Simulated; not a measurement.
# AlSiH (singlet): inputs that go wrong at distance Si1–Al2 = 9.137 Å

2 inputs are run for AlSiH (singlet) as typed; the log has to tell whether the result can be used and what must change.

Method: the settings change from run to run; program: unnamed code, Gaussian basis.

34 further runs of the same task are left out: 2 for a known fault of the program, 29 that didn't finish, 3 set aside as unsound or not needed.

**1. What is computed**

The geometry derives from a PBE0/def2-TZVP stationary point (not a proven minimum). One bond is set to the value named and the two fragments are kept rigid.

3 atoms, charge 0, spin multiplicity 1.

Atoms are counted from 1 here; the program's logs count them from 0.

Bond lengths: Si1–H3 1.545 Å.

**2. Try 1**

The input, in.yaml:

```yaml
crystal:
  periodic: [false, false, false]
  atoms:
    - {symbol: Si, position_ang: [0.000000, -0.599494, 3.134632]}
    - {symbol: Al, position_ang: [0.000000, -0.322034, -5.998154]}
    - {symbol: H, position_ang: [0.000000, 0.921529, 2.863521]}
basis:
  gaussian: {orbitals: 6-31G}
correlation: {method: sc_nevpt2, electrons: outside_noble_gas, active_space: {window: {electrons: 2, orbitals: 2}}}
scf: {lower_state_search: light}
magnetization: {spin_polarized: true, initial_magnetization: 0}
```

Launch:

```
$ dft run in.yaml --threads 1 --pin off --events-out ev --progress --plain --max-ram 2393MiB
```

The log of the run:

```text
Error: invalid value for `correlation.active_space`: it starts from restricted Hartree–Fock orbitals; set hamiltonian.xc: hf without magnetization.spin_polarized
```

It took 0.03 s on 1 thread of Arm Neoverse V2, shared host.

Diagnosis: The run was refused. An active space is asked on unrestricted orbitals. To mend it, drop spin_polarized: true.

**3. Try 2**

The input, in.yaml:

```yaml
crystal:
  periodic: [false, false, false]
  atoms:
    - {symbol: Si, position_ang: [0.000000, -0.599494, 3.134632]}
    - {symbol: Al, position_ang: [0.000000, -0.322034, -5.998154]}
    - {symbol: H, position_ang: [0.000000, 0.921529, 2.863521]}
basis:
  gaussian: {orbitals: "6-31G*"}
correlation: {method: sc_nevpt2, electrons: valence, active_space: {window: {electrons: 2, orbitals: 4}, states: [{multiplicity: 1, weights: [1, 0.5, 1]}, {multiplicity: 3, weights: [1]}], root: 0}}
scf: {lower_state_search: off}
frozen_core: true
```

Launched as before.

The log of the run:

```text
Error: YAML parse error: error: line 11 column 1: unknown field `frozen_core`, expected one of crystal, accuracy, basis, kpoints, hamiltonian, magnetization, projection, total_charge, correlation, batch, efield, external_charges, scf, relax, neb, saddle, md, ramp, phonons, dielectric, real_time, elastic, magnetic_configurations, gw, evaluate, workflow, output, checkpoint, execution
  --> <input>:11:1
   |
 9 | correlation: {method: sc_nevpt2, electrons: valence, active_space…
10 | scf: {lower_state_search: off}
11 | frozen_core: true
   | ^ unknown field `frozen_core`, expected one of crystal, accuracy, basis, kpoints, hamiltonian, magnetization, projection, total_charge, correlation, batch, efield, external_charges, scf, relax, neb, saddle, md, ramp, phonons, dielectric, real_time, elastic, magnetic_configurations, gw, evaluate, workflow, output, checkpoint, execution
```

Wall time 0.03 s (1 thread of Arm Neoverse V2, shared host).

What is wrong: The run was refused. The input holds a key that the program doesn't read here. Fix: remove it or spell it as the reference does.

**4. Summary**

| try | level | ended | cause | time |
| --- | --- | --- | --- | --- |
| 1 | NEVPT2(2,2)/6-31G | refused | an active space is asked on unrestricted orbitals | 0.03 s |
| 2 | NEVPT2(2,4)/6-31G* | refused | the input holds a key that the program doesn't read here | 0.03 s |

2 refused.
